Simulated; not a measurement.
System: chlorine atom, Cl, net charge 0, doublet state.

Basis-set convergence of Hartree-Fock and CCSD(T) correlation energies (hartree) with the program. Correlated levels leave the core frozen unless marked. UHF or UKS for open shells. No spin-orbit coupling. No relativistic terms.

```json
[
 {"basis": "def2-SVPD", "functions": "27", "E(HF)": "-459.32620", "E(corr, CCSD(T))": "-0.13918"},
 {"basis": "def2-TZVPPD", "functions": "51", "E(HF)": "-459.47717", "E(corr, CCSD(T))": "-0.18907"},
 {"basis": "def2-QZVPPD", "functions": "79", "E(HF)": "-459.48956", "E(corr, CCSD(T))": "-0.20592"}
]
```

Extrapolating the two largest sets (X = 3 and 4) as X^-3: E(corr) = (64·(-0.20592) - 27·(-0.18907))/37 = -0.2182 Eh, an estimate of the basis-set limit. The largest set recovers 94.4 % of it, the smallest 63.8 %.
